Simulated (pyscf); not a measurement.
[O=SiH]• (SMILES O=[SiH]) + H₂O (SMILES O) → •O–SiH₂–OH (SMILES [O][SiH2]O), an insertion (doublet surface; H–O broken, H–Si, O–Si formed). Structures and frequencies: ωB97X-D3(BJ)/def2-SVP in PySCF. MP2 and CC: frozen core, UHF for open shells. ΔMP2 is the change of the MP2 total energy from the triple- to the quadruple-zeta basis. Energies in kJ/mol from the separated reactants.

Small-basis levels: PySCF, no dispersion term, spherical d functions. AM1 to PM7: differences of heats of formation from MOPAC, which are fitted to 298 K values and so differ in kind from electronic energies by zero-point and thermal terms. Open shells are spin-unrestricted. 

```tsv
level	barrier	reaction energy
HF/STO-3G	130.9	-402.0
HF/3-21G	82.7	-313.5
BP86/6-31G*	10.0	-137.2
PBE/6-31G*	2.0	-142.2
B3LYP/LANL2DZ	81.4	-132.5
B3LYP/6-31G*	30.2	-161.6
PM6	-56.7	-115.4
CCSD(T)/def2-TZVPP + ΔMP2(QZVPP)	45.1	-136.7
```

Against the last row the barrier runs from -101.8 (PM6) to +85.8 kJ/mol (HF/STO-3G). At PM6 this geometry lies under one side, so the entry may be no barrier of that level: it is a single point on another level's saddle. CCSD(T)/def2-TZVPP + ΔMP2(QZVPP) has limits of its own. On the reactant side the descent ends in an adduct with a O–Si contact, 71.9 kJ/mol under the separated species and 96.4 kJ/mol under the saddle at ωB97X-D3(BJ)/def2-TZVP. What is counted as formed (O–Si) is already present as a longer contact in the reactant adduct; forming that adduct is a step of its own. At ωB97X-D3(BJ)/def2-TZVP the barrier from the zero used here is 24.5 kJ/mol. The same reactants have a lower exit, to HO–SiH•–OH (barrier -48.1 kJ/mol at ωB97M-D3(BJ)/def2-TZVP, against +33.4 kJ/mol here). •O–SiH₂–OH lies 93.7 kJ/mol over its isomer HO–SiH•–OH (electronic energy, ωB97M-D3(BJ)/def2-TZVP). One saddle was located; it need not be the lowest between these sides. The CCSD(T) − MP2 part came from the unnamed code, without density fitting, on the same reference.
